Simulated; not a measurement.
System: rock-salt NaBr. Method: G0W0@PBE (unnamed code hard PAW, contour deformation).

The cell has the measured lattice parameters. Conventional cell: a = 5.9738 Å, b = 5.9738 Å, c = 5.9738 Å, α = 90.00°, β = 90.00°, γ = 90.00°.

The quasiparticle gap at Γ at a fixed k mesh 4×4×4:

```json
[
 {"response cutoff": "150 eV, 408 empty bands", "value (eV)": "6.623"},
 {"response cutoff": "200 eV, 629 empty bands", "value (eV)": "6.674"},
 {"response cutoff": "250 eV, 879 empty bands", "value (eV)": "6.703"},
 {"response cutoff": "300 eV, 1155 empty bands", "value (eV)": "6.717"}
]
```

Problem. Taking the value to converge with the response cutoff E as E^(−3/2), extrapolate from the last two rows.

Solution. With y = y∞ + c/w and weights w = 3953 and 5196 for the last two rows, y∞ = (w2 y2 − w1 y1)/(w2 − w1) = (5196 × 6.717 − 3953 × 6.703)/1243 = 6.762 eV, which lies 0.045 beyond the last row. Successive pairs of rows give 6.769, 6.776, 6.762. The limit also hangs on the law assumed, so its last digits aren't firm.

The other settings are not extrapolated, so this is the limit in one setting alone.

Spin–orbit coupling is not included.
